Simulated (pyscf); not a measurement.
# Atom transfer: [O=Mo(=O)–Cl]• (SMILES [O]=[Mo](=[O])[Cl]) + HCl (SMILES Cl) → O=Mo(=O)(Cl)–Cl (SMILES [O]=[Mo](=[O])([Cl])[Cl]) + H• (SMILES [H])

Gas phase, doublet surface, charge 0. Bonds broken: Cl4–H6. Bonds formed: Mo2–Cl4. Optimised with ωB97X-D3(BJ)/def2-SVP in PySCF.

Transition state (Å):

```xyz
6

O      0.7696     2.1312    -0.6523
Mo     0.7256     0.5201    -0.2622
O      2.2468     0.0409     0.1914
Cl    -0.8078     0.1014     1.3883
Cl    -0.0193    -0.7132    -2.0105
H     -2.1989    -0.9752     1.1621
```

One imaginary mode, 1506i cm⁻¹; descent along it reached the two sides named, in the forms told below.

```json
[
 {"bond": "Cl4–H6", "change": "breaks", "reactant side (Å)": "1.314", "saddle": "1.774", "product side": "3.8"},
 {"bond": "Mo2–Cl4", "change": "forms", "reactant side (Å)": "2.584", "saddle": "2.291", "product side": "2.253"}
]
```

Electronic energies relative to the separated reactants (kcal/mol):

| level | barrier | reaction energy | reverse barrier |
|---|---|---|---|
| ωB97X-D3(BJ)/def2-TZVP | 13.4 | +3.2 | 10.1 |
| PBE/def2-TZVP | 3.3 | +1.5 | 1.8 |
| r²SCAN/def2-TZVP | 3.6 | +1.9 | 1.7 |
| B3LYP-D3(BJ)/def2-TZVP | 8.9 | +6.6 | 2.3 |
| PBE0-D3(BJ)/def2-TZVP | 9.2 | +4.5 | 4.7 |
| M06-2X/def2-TZVP | 19.9 | +11.8 | 8.1 |
| ωB97M-D3(BJ)/def2-TZVP | 19.3 | +10.5 | 8.8 |
| HF/def2-TZVP | 45.5 | +24.1 | 21.4 |

With ωB97M-D3(BJ)/def2-TZVP energies and thermal terms (ideal gas, 1 atm, RRHO with modes under 100 cm⁻¹ raised to 100, one conformer, R ln 2 for chiral ones without a mode under 150 cm⁻¹), in kcal/mol:

```tsv
T (K)	ΔH‡	ΔG‡	ΔH	ΔG
298	16.4	26.3	+7.8	+11.8
600	17.0	36.2	+8.8	+15.5
900	17.8	45.6	+9.8	+18.6
1200	18.4	54.8	+10.8	+21.3
```

On the reactant side the descent ends in an adduct with a Cl–Mo contact, 16.2 kcal/mol under the separated species and 29.5 kcal/mol under the saddle at ωB97X-D3(BJ)/def2-TZVP. What is counted as formed (Cl–Mo) is already present as a longer contact in the reactant adduct; forming that adduct is a step of its own. This saddle turned up in a search for another step; its sides and bond changes are read from the two ends of the descent. This is the saddle that the search found; another between the same sides may lie lower. The angle at the transferred Cl is 123°. Open-shell species with a d-block atom are single-reference here; other states, and whether the spin sits on metal or ligand, were not checked. In HF the reactant radical is strongly spin-contaminated (⟨S²⟩ = 1.42, against 0.75 for a pure doublet), so the HF barrier and reaction energy don't belong to a clean doublet. Elements past Kr carry the def2 core potentials, without spin-orbit coupling.
